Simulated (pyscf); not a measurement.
Structures and frequencies: ωB97X-D3(BJ)/def2-SVP in PySCF. MP2 and CC: frozen core, UHF for open shells. ΔMP2 is the change of the MP2 total energy from the triple- to the quadruple-zeta basis.

Question: What is the homolytic dissociation enthalpy (298 K, CCSD(T)/def2-TZVPP + ΔMP2(QZVPP)) of the N–Si bond of [N–NH–SiH₃] (SMILES [N]N[SiH3]) [singlet], to •N=NH + SiH₃•?

Answer: N–Si to •N=NH + SiH₃•: 125.2 kJ/mol. SiH₃• is drawn with the spin at the cut bond, •N=NH with the spin on the other nitrogen, since the NH nitrogen that lost the silyl group forms the N=N double bond; how far the spin spreads was not checked. [N–NH–SiH₃] [singlet] lies 364.4 kJ/mol over its isomer H₂N–Si:–NH₂ [singlet] (electronic energy, ωB97M-D3(BJ)/def2-TZVP). A restricted singlet here is unstable towards spin polarisation, as is usual where a triplet lies low; its energy is less safe. The CCSD(T) − MP2 part came from the unnamed code, without density fitting, on the same reference. A UHF reference is spin-contaminated (<S²> up to 0.87), which harms MP2 most.
